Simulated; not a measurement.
## Nudged elastic band run: FH7Si2

input.yaml

```yaml
crystal:
  periodic: [false, false, false]
  atoms:
    - { symbol: Si, position_ang: [0.332461, -0.037422, -0.177243] }
    - { symbol: H, position_ang: [0.412073, -0.122884, 1.304197] }
    - { symbol: H, position_ang: [1.719962, 0.071091, -0.694561] }
    - { symbol: Si, position_ang: [-0.953589, 1.842993, -0.84081] }
    - { symbol: H, position_ang: [-2.323311, 1.43785, -1.22789] }
    - { symbol: H, position_ang: [-1.021888, 2.829371, 0.265101] }
    - { symbol: H, position_ang: [-0.308454, 2.498687, -2.007222] }
    - { symbol: H, position_ang: [-0.261942, -1.295317, -0.690264] }
    - { symbol: F, position_ang: [-2.481863, 0.105769, 1.485998] }
    - { symbol: H, position_ang: [-2.063049, -0.072739, 2.264993] }
basis:
  gaussian: { orbitals: def2-SVP }
hamiltonian:
  xc: hf
neb:
  order_check: false
  images: 7
  f_tol: 0.05
  max_iterations: 60
  final_atoms:
    - { symbol: Si, position_ang: [-0.23117215, -0.25107881, -0.68484369] }
    - { symbol: H, position_ang: [-0.82711771, 0.53281546, 3.64335685] }
    - { symbol: H, position_ang: [1.19107848, -0.24669816, -0.28132385] }
    - { symbol: Si, position_ang: [-1.03426748, 1.93302008, -1.10252975] }
    - { symbol: H, position_ang: [-2.46628262, 1.88232622, -1.48549975] }
    - { symbol: H, position_ang: [-0.87350955, 2.77702539, 0.10597612] }
    - { symbol: H, position_ang: [-0.25054179, 2.5215277, -2.21845482] }
    - { symbol: H, position_ang: [-0.40261684, -1.12855375, -1.86124422] }
    - { symbol: F, position_ang: [-1.0861181, -0.89048379, 0.53496225] }
    - { symbol: H, position_ang: [-0.96905224, 0.12749865, 3.03189987] }
  initial_path:
    images:
      - { positions_ang: [[0.332461, -0.037422, -0.177243], [0.412073, -0.122884, 1.304197], [1.719962, 0.071091, -0.694561], [-0.953589, 1.842993, -0.84081], [-2.323311, 1.43785, -1.22789], [-1.021888, 2.829371, 0.265101], [-0.308454, 2.498687, -2.007222], [-0.261942, -1.295317, -0.690264], [-2.481863, 0.105769, 1.485998], [-2.063049, -0.072739, 2.264993]] }
      - { positions_ang: [[0.25066015, -0.02669799, -0.1309072], [0.30080207, -0.09501302, 1.43255199], [1.63796666, 0.05865008, -0.63310946], [-0.97511426, 1.836027, -0.81476269], [-2.34606544, 1.44670409, -1.19350898], [-1.02794407, 2.83145891, 0.27518951], [-0.31819127, 2.45581024, -1.98432275], [-0.36194537, -1.26822669, -0.64356294], [-2.31152898, 0.07704414, 1.25598195], [-1.7982395, -0.05835777, 2.11874957]] }
      - { positions_ang: [[0.16885931, -0.01597399, -0.08457139], [0.18953114, -0.06714205, 1.56090698], [1.55597133, 0.04620916, -0.57165793], [-0.99663952, 1.82906101, -0.78871538], [-2.36881989, 1.45555819, -1.15912796], [-1.03400013, 2.83354683, 0.28527802], [-0.32792854, 2.41293349, -1.96142351], [-0.46194873, -1.24113638, -0.59686188], [-2.14119497, 0.04831928, 1.0259659], [-1.53343, -0.04397654, 1.97250615]] }
      - { positions_ang: [[0.08705846, -0.00524998, -0.03823559], [0.07826021, -0.03927107, 1.68926196], [1.47397599, 0.03376824, -0.51020639], [-1.01816478, 1.82209501, -0.76266807], [-2.39157433, 1.46441228, -1.12474693], [-1.0400562, 2.83563474, 0.29536653], [-0.3376658, 2.37005673, -1.93852426], [-0.5619521, -1.21404607, -0.55016082], [-1.97086095, 0.01959442, 0.79594985], [-1.2686205, -0.02959531, 1.82626272]] }
      - { positions_ang: [[0.00525762, 0.00547403, 0.00810022], [-0.03301072, -0.01140009, 1.81761695], [1.39198066, 0.02132732, -0.44875486], [-1.03969003, 1.81512901, -0.73662076], [-2.41432878, 1.47326637, -1.09036591], [-1.04611227, 2.83772265, 0.30545504], [-0.34740307, 2.32717998, -1.91562501], [-0.66195546, -1.18695576, -0.50345976], [-1.80052694, -0.00913044, 0.5659338], [-1.00381101, -0.01521408, 1.68001929]] }
      - { positions_ang: [[-0.05384983, -0.05866418, -0.16513576], [-0.23153747, 0.1246538, 2.27405193], [1.34175511, -0.04567905, -0.40689711], [-1.03833439, 1.84460178, -0.82809801], [-2.42731724, 1.57553134, -1.18914937], [-1.00296159, 2.82254834, 0.25558531], [-0.32318775, 2.37576691, -1.99133247], [-0.59712081, -1.17235526, -0.84290587], [-1.62192473, -0.22946878, 0.55819091], [-0.99512131, 0.02046411, 2.01798943]] }
      - { positions_ang: [[-0.11295727, -0.12280239, -0.33837174], [-0.43006421, 0.26070769, 2.7304869], [1.29152957, -0.11268542, -0.36503936], [-1.03697876, 1.87407454, -0.91957526], [-2.4403057, 1.6777963, -1.28793283], [-0.95981091, 2.80737402, 0.20571558], [-0.29897243, 2.42435384, -2.06703992], [-0.53228615, -1.15775475, -1.18235199], [-1.44332252, -0.44980712, 0.55044802], [-0.98643162, 0.05614229, 2.35595958]] }
      - { positions_ang: [[-0.17206471, -0.1869406, -0.51160771], [-0.62859096, 0.39676157, 3.18692188], [1.24130403, -0.17969179, -0.32318161], [-1.03562312, 1.90354731, -1.0110525], [-2.45329416, 1.78006126, -1.38671629], [-0.91666023, 2.79219971, 0.15584585], [-0.27475711, 2.47294077, -2.14274737], [-0.46745149, -1.14315425, -1.52179811], [-1.26472031, -0.67014545, 0.54270514], [-0.97774193, 0.09182047, 2.69392972]] }
      - { positions_ang: [[-0.23117215, -0.25107881, -0.68484369], [-0.82711771, 0.53281546, 3.64335685], [1.19107848, -0.24669816, -0.28132385], [-1.03426748, 1.93302008, -1.10252975], [-2.46628262, 1.88232622, -1.48549975], [-0.87350955, 2.77702539, 0.10597612], [-0.25054179, 2.5215277, -2.21845482], [-0.40261684, -1.12855375, -1.86124422], [-1.0861181, -0.89048379, 0.53496225], [-0.96905224, 0.12749865, 3.03189987]] }
```

Command:

```bash
$ dft run input.yaml --threads 1 --pin off --max-ram 2048MiB --backend cpu --events-out ev --progress --plain --runs-dir out
```

Output, in part (warnings, iteration lines, the closing report on the highest movable image, with atoms numbered from 0):

```
NEB end point (image 0): max|allowed force component| = 3.750e-3 eV/Å (the criterion of neb.relax_end_points is 1.000e-2)
NEB end point (image 8): max|allowed force component| = 2.324e-2 eV/Å (the criterion of neb.relax_end_points is 1.000e-2)
NEB iter   1: max|band force component| = 6.854e0 eV/Å  barrier→ = 4.0608 eV  barrier← = 4.8372 eV  Δτ_max = 0.2000 Å  (258 SCF iters)
NEB iter   2: max|band force component| = 3.011e0 eV/Å  barrier→ = 3.3059 eV  barrier← = 4.0822 eV  Δτ_max = 0.2000 Å  (194 SCF iters)
NEB iter   3: max|band force component| = 5.889e0 eV/Å  barrier→ = 2.2905 eV  barrier← = 3.0669 eV  Δτ_max = 0.1013 Å  (193 SCF iters)
NEB iter   4: max|band force component| = 1.015e0 eV/Å  barrier→ = 1.9212 eV  barrier← = 2.6976 eV  Δτ_max = 0.2000 Å  (191 SCF iters)
NEB iter   5: max|band force component| = 2.322e0 eV/Å  barrier→ = 2.0895 eV  barrier← = 2.8659 eV  Δτ_max = 0.1013 Å  (184 SCF iters)
NEB iter   6: max|band force component| = 9.181e-1 eV/Å  barrier→ = 2.3071 eV  barrier← = 3.0834 eV  Δτ_max = 0.1885 Å  (181 SCF iters)
NEB iter   7: max|band force component| = 9.853e-1 eV/Å  barrier→ = 2.3615 eV  barrier← = 3.1379 eV  Δτ_max = 0.0930 Å  (173 SCF iters)
NEB iter   8: max|band force component| = 9.852e-1 eV/Å  barrier→ = 2.3067 eV  barrier← = 3.0831 eV  Δτ_max = 0.0930 Å  (170 SCF iters)
NEB iter   9: max|band force component| = 9.398e-1 eV/Å  barrier→ = 2.2327 eV  barrier← = 3.0090 eV  Δτ_max = 0.0927 Å  (169 SCF iters)
NEB iter  10: max|band force component| = 1.025e0 eV/Å  barrier→ = 2.1502 eV  barrier← = 2.9266 eV  Δτ_max = 0.0913 Å  (173 SCF iters)
NEB iter  11: max|band force component| = 7.174e-1 eV/Å  barrier→ = 2.0034 eV  barrier← = 2.7797 eV  Δτ_max = 0.0913 Å  (173 SCF iters)
NEB iter  12: max|band force component| = 1.491e0 eV/Å  barrier→ = 1.8459 eV  barrier← = 2.6222 eV  CI = image 3  Δτ_max = 0.0907 Å  (174 SCF iters)
NEB iter  13: max|band force component| = 1.204e0 eV/Å  barrier→ = 1.8500 eV  barrier← = 2.6263 eV  CI = image 3  Δτ_max = 0.1784 Å  (173 SCF iters)
NEB iter  14: max|band force component| = 1.503e0 eV/Å  barrier→ = 1.9523 eV  barrier← = 2.7286 eV  CI = image 3  Δτ_max = 0.2000 Å  (171 SCF iters)
NEB iter  15: max|band force component| = 1.256e0 eV/Å  barrier→ = 2.2559 eV  barrier← = 3.0322 eV  CI = image 3  Δτ_max = 0.1234 Å  (175 SCF iters)
NEB iter  16: max|band force component| = 8.075e-1 eV/Å  barrier→ = 2.3539 eV  barrier← = 3.1303 eV  CI = image 3  Δτ_max = 0.1182 Å  (169 SCF iters)
NEB iter  17: max|band force component| = 5.074e-1 eV/Å  barrier→ = 2.3083 eV  barrier← = 3.0847 eV  CI = image 3  Δτ_max = 0.1464 Å  (174 SCF iters)
NEB iter  18: max|band force component| = 3.221e-1 eV/Å  barrier→ = 2.2748 eV  barrier← = 3.0512 eV  CI = image 3  Δτ_max = 0.0733 Å  (172 SCF iters)
NEB iter  19: max|band force component| = 2.210e-1 eV/Å  barrier→ = 2.2721 eV  barrier← = 3.0485 eV  CI = image 3  Δτ_max = 0.0732 Å  (173 SCF iters)
NEB iter  20: max|band force component| = 1.771e-1 eV/Å  barrier→ = 2.2670 eV  barrier← = 3.0433 eV  CI = image 3  Δτ_max = 0.0733 Å  (166 SCF iters)
NEB iter  21: max|band force component| = 2.000e-1 eV/Å  barrier→ = 2.2609 eV  barrier← = 3.0373 eV  CI = image 3  Δτ_max = 0.0366 Å  (173 SCF iters)
NEB iter  22: max|band force component| = 1.787e-1 eV/Å  barrier→ = 2.2571 eV  barrier← = 3.0334 eV  CI = image 3  Δτ_max = 0.0366 Å  (158 SCF iters)
NEB iter  23: max|band force component| = 1.292e-1 eV/Å  barrier→ = 2.2549 eV  barrier← = 3.0313 eV  CI = image 3  Δτ_max = 0.0366 Å  (166 SCF iters)
NEB iter  24: max|band force component| = 7.235e-2 eV/Å  barrier→ = 2.2538 eV  barrier← = 3.0302 eV  CI = image 3  Δτ_max = 0.0366 Å  (166 SCF iters)
NEB iter  25: max|band force component| = 6.514e-2 eV/Å  barrier→ = 2.2533 eV  barrier← = 3.0296 eV  CI = image 3  Δτ_max = 0.0366 Å  (168 SCF iters)
NEB iter  26: max|band force component| = 5.537e-2 eV/Å  barrier→ = 2.2529 eV  barrier← = 3.0293 eV  CI = image 3  Δτ_max = 0.0366 Å  (173 SCF iters)
NEB iter  27: max|band force component| = 3.882e-2 eV/Å  barrier→ = 2.2528 eV  barrier← = 3.0291 eV  CI = image 3  Δτ_max = 0.0000 Å  (363 SCF iters)
Total energy: -18531.27256208 eV, -681.0117057089 hartree
Atom 0 at    -0.216524    -0.053497    -0.009014 Å, force     0.019882     0.014178    -0.026474 eV/Å
Atom 1 at     0.135433    -0.131172     1.671590 Å, force     0.005733     0.001913     0.015375 eV/Å
Atom 2 at     1.270422     0.040387    -0.134292 Å, force    -0.000479    -0.004748     0.002371 eV/Å
Atom 3 at    -1.101070     1.948848    -0.882011 Å, force    -0.010905    -0.008332    -0.004328 eV/Å
Atom 4 at    -2.474868     1.719306    -1.379542 Å, force    -0.000456     0.005930    -0.000313 eV/Å
Atom 5 at    -1.127036     2.960507     0.201775 Å, force     0.003963    -0.004534     0.000443 eV/Å
Atom 6 at    -0.247056     2.450823    -1.985966 Å, force     0.001700    -0.000893    -0.000654 eV/Å
Atom 7 at    -0.540211    -1.362136    -0.595962 Å, force    -0.001817     0.003942    -0.001704 eV/Å
Atom 8 at    -1.858180    -0.156873     1.095792 Å, force    -0.028530    -0.002338    -0.000596 eV/Å
Atom 9 at    -0.790510    -0.158794     1.699930 Å, force     0.010910    -0.005118     0.015881 eV/Å
Dipole moment:     0.289422     0.033652    -0.013255 e Å
```

The forces met the threshold. Neighbouring images differ by up to 1.8 eV, so the band resolves the path poorly. A vibrational analysis at the climbing image gives one clearly imaginary mode, 1536i cm⁻¹: a first-order saddle point. The orbitals stay closed-shell, which can raise the energy where a bond breaks towards radicals; this wasn't checked here.

Final band (atoms are numbered from 1 in the order of the input):

```
image  path coordinate (Å)  energy (eV)  Si1–H2 (Å)  F9–H10 (Å)  Si1–F9 (Å)
    0                 0.00         0.00        1.49        0.90        3.27
    1                 0.71         0.05        1.49        0.90        3.04
    2                 1.41         0.56        1.52        0.92        2.52
    3                 2.12         2.25        1.72        1.23        1.98
    4                 2.96         0.49        2.31        1.76        1.67
    5                 3.81        -0.49        2.91        2.13        1.63
    6                 4.65        -0.74        3.48        2.52        1.62
    7                 5.50        -0.77        4.11        2.71        1.62
    8                 6.34        -0.78        4.44        2.70        1.62
```

The run took 2.8 min on 1 thread of Arm Neoverse V2, on a shared host, peak memory 0.15 GiB.
